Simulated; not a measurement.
Job for the program: U-CCSD(T)/cc-pV(D+d)Z on P2, a point of a bond scan (R = 7.558 Å). Files ending in .json are basis or fitting sets from the Basis Set Exchange.

Input:
```yaml
crystal:
  periodic: [false, false, false]
  atoms:
    - {symbol: P, position_ang: [-0.00000000, -0.00000000, -0.94474718]}
    - {symbol: P, position_ang: [0.00000000, 0.00000000, 6.61323026]}
basis:
  gaussian:
    orbitals: cc-pV_D+d_Z.json
correlation: {method: ccsd_t, electrons: outside_noble_gas}
scf: {omitted_lower_state_checks: [cluster_reference]}
magnetization: {spin_polarized: true, initial_magnetization: 0}
```

The log:

```
WARN dft: RAYON_NUM_THREADS=1 ignored (pool sized by the plan → 1); use --threads N
Functional definition: HF
these checks for a lower state are left out or cut short: cluster_reference
integrals: 0.02 GiB planned
456 factors; integrals over basis functions are off by at most 4.4e-5 eV
mean field: 0.11 GiB planned
mean field evaluation 1: about -18532.4587 eV, gradient 4.2e0 eV
mean field evaluation 2: about -18532.4587 eV, gradient 4.2e0 eV
mean field evaluation 4: about -18532.6136 eV, gradient 2.3e-1 eV
mean field evaluation 8: about -18532.6106 eV, gradient 1.3e-6 eV
mean field evaluation 16: about -18532.7438 eV, gradient 1.0e0 eV
mean field evaluation 32: about -18540.5971 eV, gradient 2.2e-10 eV
mean field evaluation 64: about -18540.5971 eV, gradient 8.6e-5 eV
mean field evaluation 96: about -18540.5971 eV, gradient 2.1e-5 eV
mean field evaluation 128: about -18538.9027 eV, gradient 2.0e0 eV
mean field evaluation 160: about -18540.5971 eV, gradient 1.5e-3 eV
mean field evaluation 192: about -18534.8297 eV, gradient 9.4e0 eV
mean field evaluation 224: about -18535.7569 eV, gradient 6.3e-1 eV
mean field evaluation 256: about -18535.7570 eV, gradient 4.5e-7 eV
mean field evaluation 288: about -18535.7963 eV, gradient 9.0e-6 eV
mean field evaluation 320: about -18536.5898 eV, gradient 5.0e0 eV
mean field evaluation 352: about -18540.5984 eV, gradient 8.5e-2 eV
mean field evaluation 384: about -18535.7969 eV, gradient 4.9e-1 eV
mean field evaluation 416: about -18534.9833 eV, gradient 4.8e-1 eV
mean field evaluation 448: about -18526.9811 eV, gradient 3.5e0 eV
mean field -18542.33100722 eV, -681.4180960719 hartree, gradient 1.5e-6 eV, S^2 3.000129; 22 other end points of the search recorded, 0 dependent functions left out
10 core orbitals not correlated
reference -18542.33100722 eV, -681.4180960719 hartree; 5, 5 occupied and 31, 31 virtual orbitals, 456 factors
second order -3.51185394 eV of doubles, -0.00000000 eV of singles
coupled cluster: 0.09 GiB planned
cycle   1  -4.28908818 eV  change   -7.8e-1 eV  update   6.4e-2
cycle   2  -4.52019594 eV  change   -2.3e-1 eV  update   1.8e-2
cycle   3  -4.52517492 eV  change   -5.0e-3 eV  update   2.8e-3
cycle   4  -4.52642221 eV  change   -1.2e-3 eV  update   3.2e-4
cycle   5  -4.52595947 eV  change    4.6e-4 eV  update   4.9e-5
cycle   6  -4.52613461 eV  change   -1.8e-4 eV  update   1.4e-5
cycle   7  -4.52607330 eV  change    6.1e-5 eV  update   4.0e-6
cycle   8  -4.52607799 eV  change   -4.7e-6 eV  update   5.5e-7
coupled cluster: 0.09 GiB planned
perturbative correction -0.06261951 eV, -0.0023012244 hartree
Total energy: -18546.91970471 eV, -681.5867275944 hartree
Checks for a lower state left out: cluster_reference
```

The calculation finished and met its thresholds. Its determinant has ⟨S²⟩ = 3.00, a mixture of spin states.

Cost: about 13 core-seconds (a rough figure).
